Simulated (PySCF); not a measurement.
Gas-phase reaction: 2 CH₂Cl + 5 t-C₂H₂Cl₂ → 2 C₃H₇ (n-propyl) + 3 C₂Cl₄

Method: PySCF energies plus ideal-gas RRHO corrections (1 bar). † marks an energy on the PBE0/def2-TZVP geometry and frequencies; other levels use their own. MP2 and CCSD(T) freeze the core. Open shells (unrestricted): CH₂Cl (multiplicity 2), C₃H₇ (n-propyl) (multiplicity 2); the rest are closed-shell singlets. CH₂Cl: computed as isolated molecules; such fragments, hydroxides, amides, oligomers or adducts are transient or little studied in the gas. MP2 isn't extrapolated to the basis-set limit. CCSD(T) isn't extrapolated to the basis-set limit.

```json
[
 {"level": "CCSD(T)/def2-SVP†", "ΔH°(298 K), kJ": "-116"},
 {"level": "MP2/def2-SVP†", "ΔH°(298 K), kJ": "-170"},
 {"level": "PBE/def2-SVP", "ΔH°(298 K), kJ": "?"},
 {"level": "PBE/def2-TZVP†", "ΔH°(298 K), kJ": "?"},
 {"level": "PBE0/def2-QZVP†", "ΔH°(298 K), kJ": "?"},
 {"level": "PBE0/def2-SVP†", "ΔH°(298 K), kJ": "-143"},
 {"level": "ωB97X-V/def2-TZVP†", "ΔH°(298 K), kJ": "-113"}
]
```

Task: Fill in the missing entries.

Result: 
- PBE/def2-SVP, ΔH°(298 K), kJ: -135
- PBE/def2-TZVP†, ΔH°(298 K), kJ: -94
- PBE0/def2-QZVP†, ΔH°(298 K), kJ: -100
